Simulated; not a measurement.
**MgGeN₂ (Pna2₁, No. 33): band gap by level of theory**

No measured value is used here.

| level (code) | value (eV) |
|---|---|
| LDA | 2.82 (direct) |
| PBE+SOC | 2.84 (direct) |
| r²SCAN+SOC | 3.34 (direct) |
| HSE06+SOC | 4.13 (direct) |
| G0W0@PBEsol+SOC | 4.31 |

Computed values are for a static lattice. Levels without +SOC have no spin–orbit coupling; where heavier elements are present it shifts gaps, mostly down, and can invert bands.  G0W0@PBEsol+SOC: filled d or f shells below the valence bands can shift G0W0 gaps through exchange with them, which wasn't tested here. G0W0@PBEsol+SOC: spin–orbit coupling enters as the shift of the gap found with a semilocal functional. Values are at a fixed cell, not relaxed at this level and not confirmed as the measured one. Cutoffs and k meshes differ between the levels. The program's density-functional and Hartree–Fock values are scalar-relativistic unless marked +SOC, with PAW data made under PBE.

The program is an electronic-structure code.
